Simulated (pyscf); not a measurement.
7 gas-phase steps of one pattern: four-centre exchange on the singlet surface, Ge–O + H–H or H–H + O–Si broken and Ge–H + H–O or H–O + H–Si formed. Structures and frequencies: ωB97X-D3(BJ)/def2-SVP in PySCF. Electronic energies in kcal/mol, from the separated reactants; ΔE‡ and ΔE at ωB97M-D3(BJ)/def2-TZVP. Rows were drawn at random from the steps of this pattern with a verified saddle, stable references and no exit in the data more than 5 kcal/mol lower.

| row | step | ΔE | ΔE‡ |
|---|---|---|---|
| 1 | HO–GeH₂–SnH₃ + H₂ → H₃Ge–SnH₃ + H₂O | -1.5 | 43.7 |
| 2 | H₃Ge–O–GeH₃ + H₂ → GeH₄ + HO–GeH₃ | +1.6 | 44.4 |
| 3 | O=CH–O–SiH₃ + H₂ -> O=CH–OH + SiH₄ | +13.1 | ? |
| 4 | H₂N–SiH(NH₂)–OH + H₂ → H₂N–SiH₂–NH₂ + H₂O | +24.4 | 49.1 |
| 5 | F–SiH₂–O–SiH₂–O–SiH₃ + H₂ → F–SiH₂–O–SiH₃ + HO–SiH₃ | +26.4 | 57.5 |
| 6 | HO–SiH(OH)–O–SiH₃ + H₂ → HO–SiH₂–OH + HO–SiH₃ | +28.2 | 55.4 |
| 7 | H₃C–Si(CH₃)(OH)–O–SiH₂–OH + H₂ → H₃C–Si(CH₃)(OH)–OH + HO–SiH₃ | +28.7 | 55.5 |

Fit ΔE‡ = a + b·ΔE to the other rows and predict row 3.

Over the 6 complete rows the means are +18.0 (ΔE) and 50.9 (ΔE‡); least squares gives b = 0.39 and a = 43.9 kcal/mol, with residuals of 2.2 kcal/mol (root mean square; largest 4.3, row 4). For row 3: 43.9 + 0.39 × (+13.1) = 49.0 kcal/mol. The computed barrier is 59.8 kcal/mol, 10.8 over the line. The line follows the six fitted rows to within 4.3 kcal/mol, yet misses row 3 by far more: a good fit to a few rows doesn't ensure a good prediction for another step of the pattern. Each barrier is that of the saddle found. Elements up to Kr have no core potential and no relativistic terms here. Elements past Kr carry the def2 core potentials, without spin-orbit coupling.
